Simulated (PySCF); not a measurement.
Atom-mapped SMILES (the numbers label the heavy atoms): `[CH3:1][CH2:2][CH2:3][N+:4](=[O:5])[O-:6]`. Each H is labelled by its parent atom.

Geometry: PBE0-D3(BJ)/def2-SVP; GIAO absolute shieldings from PySCF 2.14.0 with density-fitted response routines, gas phase, non-relativistic, averaged over equivalent atoms.

At BP86/pcSseg-1 (137 basis functions, 27 s wall time on 1 thread of an AMD EPYC 7R43 64-Core, shared host):
```tsv
atoms	σ (ppm)
C3	101.6
C2	156.3
C1	167.1
N4	-124.2
O5/O6	-315.7
H(C3)	27.21
H(C2)	29.44
H(C1)	30.29
```

Q: What do these become at OPBE/pcSseg-1?

A: 
| atoms | σ at OPBE/pcSseg-1 | change |
| --- | --- | --- |
| C3 | 111.6 | +10.0 |
| C2 | 162.6 | +6.3 |
| C1 | 172.4 | +5.3 |
| N4 | -101.7 | +22.5 |
| O5/O6 | -294.4 | +21.3 |
| H(C3) | 27.21 | +0.00 |
| H(C2) | 29.40 | -0.04 |
| H(C1) | 30.28 | -0.01 |

The largest change is at N4 (nitrogen bonded to C, 2 O). Cost: 137 basis functions, 27 s wall time on 1 thread of an AMD EPYC 7R43 64-Core, shared host. The order of the carbon signals is the same at both levels.
